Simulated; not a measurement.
Geometry (Å), basis def2-SVP:
```xyz
3

O     -1.26170     0.44861    -0.01280
S     -0.01151    -0.41288    -0.00531
O      1.28472     0.37716     0.02343
```

Output of a run of the program:

```
WARN dft: RAYON_NUM_THREADS=1 ignored (pool sized by the plan → 1); use --threads N
Functional definition: PBE0
integrals: 0.01 GiB planned
416 factors; integrals over basis functions are off by at most 1.0e-3 eV
mean field: 0.15 GiB planned
mean field evaluation 1: about -14911.5201 eV, gradient 2.5e1 eV
mean field evaluation 2: about -14908.1886 eV, gradient 3.9e1 eV
mean field evaluation 4: about -14913.8553 eV, gradient 4.8e-1 eV
mean field evaluation 8: about -14913.9248 eV, gradient 2.2e-2 eV
mean field evaluation 16: about -14913.9248 eV, gradient 7.8e-5 eV
mean field -14913.92484712 eV, -548.0766291103 hartree, gradient 7.7e-5 eV, S^2 0.753393; 0 other end points of the search recorded, 0 dependent functions left out
reference -14913.92485542 eV, -548.0766294153 hartree; 17, 16 occupied and 29, 30 virtual orbitals, 416 factors
Total energy: -14913.92485542 eV, -548.0766294153 hartree
```

Task: Write an input that produces this run.

Result: This is not unique; one that fits is 
Input:
```yaml
crystal:
  periodic: [false, false, false]
  atoms:
    - {symbol: O, position_ang: [-1.26170112, 0.44861239, -0.01279754]}
    - {symbol: S, position_ang: [-0.01151049, -0.41288437, -0.00531408]}
    - {symbol: O, position_ang: [1.28472211, 0.37715635, 0.02342570]}
basis:
  gaussian:
    orbitals: def2-SVP
hamiltonian:
  xc: {name: PBE0}
total_charge: -1
magnetization: {spin_polarized: true, initial_magnetization: 1}
```
